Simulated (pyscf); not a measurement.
**Four-centre exchange: •HN–SiH(NH₂)–NH₂ + hydrogen (H₂) → •HN–SiH₂–NH₂ + ammonia (NH₃)**

Gas phase, doublet surface, charge 0. Bonds broken: Si2–N10, H6–H11. Bonds formed: Si2–H6, N10–H11. Optimised with ωB97X-D3(BJ)/def2-SVP in PySCF.

Transition state (Å):

```xyz
12

N     -1.3621    -1.0929     0.4968
Si    -0.2894    -0.1179    -0.2452
N     -0.2658     0.3213    -1.8948
H     -2.3155    -1.2035     0.1603
H     -2.5022     0.1797     2.3707
H     -0.5793     1.6815     0.4638
H      1.0995    -0.0925     0.2659
H     -1.0900     0.3091    -2.4843
H      0.5211     0.7918    -2.3274
N     -1.5171     0.4579     2.3350
H     -0.9290     1.3158     1.2080
H     -1.0076    -0.2537     2.8667
```

One imaginary mode, 803i cm⁻¹; descent along it reached the two sides named.

| bond | change | reactant side (Å) | saddle | product side |
|---|---|---|---|---|
| Si2–N10 | breaks | 1.728 | 2.9 | 4.1 |
| H6–H11 | breaks | 0.763 | 0.900 | 2.9 |
| Si2–H6 | forms | 4.2 | 1.956 | 1.488 |
| N10–H11 | forms | 2.583 | 1.534 | 1.023 |

Electronic energies relative to the separated reactants (eV):

| level | barrier | reaction energy | reverse barrier |
|---|---|---|---|
| ωB97X-D3(BJ)/def2-TZVP | 2.86 | +0.53 | 2.34 |
| PBE/def2-TZVP | 2.22 | +0.42 | 1.80 |
| r²SCAN/def2-TZVP | 2.55 | +0.53 | 2.02 |
| B3LYP-D3(BJ)/def2-TZVP | 2.57 | +0.50 | 2.07 |
| PBE0-D3(BJ)/def2-TZVP | 2.60 | +0.47 | 2.13 |
| M06-2X/def2-TZVP | 2.97 | +0.62 | 2.35 |
| ωB97M-D3(BJ)/def2-TZVP | 2.79 | +0.50 | 2.29 |
| HF/def2-TZVP | 3.86 | +0.39 | 3.47 |

With ωB97M-D3(BJ)/def2-TZVP energies and thermal terms (ideal gas, 1 atm, RRHO with modes under 100 cm⁻¹ raised to 100, one conformer, R ln 2 for chiral ones without a mode under 150 cm⁻¹), in eV:

```csv
T (K),ΔH‡,ΔG‡,ΔH,ΔG
298,2.82,3.20,+0.64,+0.56
600,2.78,3.60,+0.57,+0.51
900,2.78,4.01,+0.52,+0.50
1200,2.78,4.42,+0.49,+0.49
```

The same reactants have a lower exit, to H₂N–SiH(NH₂)–NH₂ + H• (barrier +0.34 eV at ωB97M-D3(BJ)/def2-TZVP, against +2.79 eV here). •HN–SiH(NH₂)–NH₂ lies 0.71 eV over its isomer H₂N–Si•(NH₂)–NH₂ (electronic energy, ωB97M-D3(BJ)/def2-TZVP). •HN–SiH₂–NH₂ lies 0.80 eV over its isomer H₂N–SiH•–NH₂ (electronic energy, ωB97M-D3(BJ)/def2-TZVP). This is the saddle that the search found; another between the same sides may lie lower.
